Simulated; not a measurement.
**Lattice constants (Å) in related cells**

A. Mg (hcp, P6₃/mmc)
B. Ti (hcp, P6₃/mmc)
C. Zn (hcp, P6₃/mmc)

Plane-wave PAW calculations with the program, its PAW set soft_1. Each column's cells are at rest at that level. The structures are the rest points that the relaxations reached, not proven lowest. Distinct lengths of the conventional cell; for sheets those of the run's cell.

```json
[
 {"system": "A", "PBE": "3.194, 5.198", "r2SCAN (own geometry)": "3.180, 5.168"},
 {"system": "B", "PBE": "2.939, 4.655", "r2SCAN (own geometry)": "2.936, 4.642"},
 {"system": "C", "PBE": "2.646, 5.029", "r2SCAN (own geometry)": "2.610, 4.890"}
]
```

With PBE the first length is lowest for C and highest for A. With r2SCAN (own geometry) the first length is lowest for C and highest for A.
